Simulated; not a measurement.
## Relaxing protactinium (body-centred tetragonal)

All numbers below come from DFT, BLYP, plane waves (420 eV) with PAW, scalar-relativistic. The PAW files were generated under PBE, with cores re-solved for the functional.

k-point mesh 13×13×11, Fermi-Dirac smearing 0.1 eV, no spin polarisation. The volume is held at 95.0 % of the element's usual volume; shape and atoms relax.

Starting structure:

```
Pa
1.0
    -1.92919    1.92919    1.59152
     1.92919   -1.92919    1.59152
     1.92919    1.92919   -1.59152
Pa
1
Direct
  0.00000 0.00000 0.00000
```

Q: What cell and pressure does it end with?

A: C2/m (spin ignored) with a = 3.876 Å, c = 3.154 Å (c/a = 0.814), at 14.1 GPa.

Q: How much energy does the relaxation gain?

A: 1.9 meV per atom.

The k-point mesh keeps fewer symmetry operations than the starting structure has, so the cell can leave it.

Timing: the BLYP relaxation behind this took 16 s of wall time on 4 threads (processor not recorded). The program was a development build.
